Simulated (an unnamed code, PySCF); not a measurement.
Pair of molecules: C2H2 (SMILES C#C) (first 4 atoms) with C2H2 (SMILES C#C); geometry from B3LYP-D3(BJ)/def2-TZVP, rigid monomers moved along the line of their centres of mass till H4···C6 is 3.76 Å.
(charge 0, multiplicity 1):
```xyz
8

C      0.027    -0.064    -1.162
C     -0.018     0.009     0.033
H      0.067    -0.128    -2.222
H     -0.056     0.071     1.096
C     -0.360     0.523     4.887
C      0.344    -0.441     4.803
H     -0.985     1.380     4.966
H      0.968    -1.298     4.728
```

Interaction energies are E(AB) − E(A) − E(B) at the monomers' geometry in the complex; basis-set methods are counterpoise corrected.

Cores are frozen in the correlated methods. CBS(a, b) extrapolates the correlation energy as X⁻³ and adds the Hartree–Fock energy of set b.

Programs: unnamed code (Gaussian orbitals); PySCF for the dispersion terms. Values without a source in brackets are computed.

PBE/def2-TZVPPD gives -2.4 kJ/mol for the interaction energy.

Problem. Where do these levels fall relative to PBE: PBE-D3(BJ)/def2-TZVPPD, r2SCAN/def2-TZVPPD, PBE0/def2-TZVPPD, wB97M-V/def2-TZVPPD, MP2/CBS(aug-cc-pVDZ, aug-cc-pVTZ), MP2/CBS(aug-cc-pVDZ, aug-cc-pVTZ) + ΔCCSD(T)/aug-cc-pVDZ.

Solution. PBE-D3(BJ)/def2-TZVPPD -0.9; r2SCAN/def2-TZVPPD 0.2; PBE0/def2-TZVPPD 0.0; wB97M-V/def2-TZVPPD -0.4; MP2/CBS(aug-cc-pVDZ, aug-cc-pVTZ) -0.5; MP2/CBS(aug-cc-pVDZ, aug-cc-pVTZ) + ΔCCSD(T)/aug-cc-pVDZ -0.4 kJ/mol. r2SCAN lies above PBE and PBE0 is level with it to this precision; the widest gap is to PBE-D3(BJ)/def2-TZVPPD.

The unnamed code is a first-principles code.
